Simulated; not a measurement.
**Voigt–Reuss–Hill shear modulus of fcc Sr at several levels of theory**

No measured value is used here.

```tsv
level (code)	value (GPa)	cell (Å³/atom)
LDA	6.81	48.60
PBE	5.71	54.78
PBEsol	6.57	51.95
r²SCAN	5.19	56.77
HSE06	6.58	57.26
```

HSE06: hybrids on metals are sensitive to the k mesh. Each level is taken at its own relaxed cell. Cutoffs and k meshes differ between the levels. The program's density-functional and Hartree–Fock values are scalar-relativistic unless marked +SOC, with PAW data made under PBE.

The program is a quantum-chemistry and plane-wave code.
